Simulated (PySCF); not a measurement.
# Relatives of propylene oxide: ionisation energy (adiabatic, 0 K with zero-point energy, eV)

Level of theory: ωB97X-D3(BJ)/ma-def2-TZVP single points in PySCF, grid level 2; every species was optimised with PBE0-D3(BJ)/def2-SVP. Zero-point energies come from unscaled PBE0-D3(BJ)/def2-SVP harmonic frequencies.

Starting point: propylene oxide, `C[C@@H]1CO1` (C3H6O), 9.97.

| molecule | value | change |
| --- | --- | --- |
| epifluorohydrin, `FC[C@@H]1CO1` (C3H5FO) | 10.43 | 0.46 |
| epichlorohydrin, `ClC[C@@H]1CO1` (C3H5ClO) | 10.49 | 0.52 |

Gas phase, one low conformer a species, no spin-orbit coupling; the best conformer of a species may have been missed, which can turn small differences round.

Q: How does the value change on going from the starting point to 1,2-epoxybutane, `CC[C@H]1CO1` (C4H8O)?

A: It falls by 0.09 to 9.87.

Differences come from unrounded values, so a last digit can differ from that of the printed terms.

---

**Relatives of methoxyacetonitrile: ionisation energy (adiabatic, 0 K with zero-point energy, eV)**

Computed at ωB97X-D3(BJ)/ma-def2-TZVP // PBE0-D3(BJ)/def2-SVP with PySCF (density fitting, grid level 2). The prefix ma- adds one diffuse s and one diffuse p function on all atoms but H. Zero-point energies come from unscaled PBE0-D3(BJ)/def2-SVP harmonic frequencies.

Starting point: methoxyacetonitrile, `COCC#N` (C3H5NO), 10.68.

```csv
molecule,value,change
"methoxyethane, CCOC (C3H8O)",9.54,-1.13
CCCC#N (C4H7N),11.43,0.75
```

Gas phase, one low conformer a species, no spin-orbit coupling; the best conformer of a species may have been missed, which can turn small differences round.

Task: How does the value change on going from the starting point to propanenitrile, `CCC#N` (C3H5N)?

Result: It rises by 0.95 to 11.63.

Differences come from unrounded values, so a last digit can differ from that of the printed terms.

---

Relatives of pyrrole: ionisation energy (adiabatic, 0 K with zero-point energy, eV)

These are calculated values, ωB97X-D3(BJ)/ma-def2-TZVP in PySCF (grid level 2) at geometries from PBE0-D3(BJ)/def2-SVP. Zero-point energies come from unscaled PBE0-D3(BJ)/def2-SVP harmonic frequencies.

Starting point: pyrrole, `c1cc[nH]c1` (C4H5N), 8.10.

```
                     molecule  value  change
pyridazine, c1ccnnc1 (C4H4N2)   8.63    0.53
pyrazole, c1cn[nH]c1 (C3H4N2)   9.19    1.09
```

Gas phase, one low conformer a species, no spin-orbit coupling; the best conformer of a species may have been missed, which can turn small differences round.

**Question.** How does the value change on going from the starting point to furan, `c1ccoc1` (C4H4O)?

**Answer.** It rises by 0.64 to 8.73.

Differences come from unrounded values, so a last digit can differ from that of the printed terms.

Timing: 12 timed runs behind this (inputs of 9 to 13 atoms) took 4.3 to 14 min of wall time each (median 8.7 min), on one thread of various AMD EPYC, Arm Neoverse and Intel Xeon processors. The hosts were shared, so the times are rough.
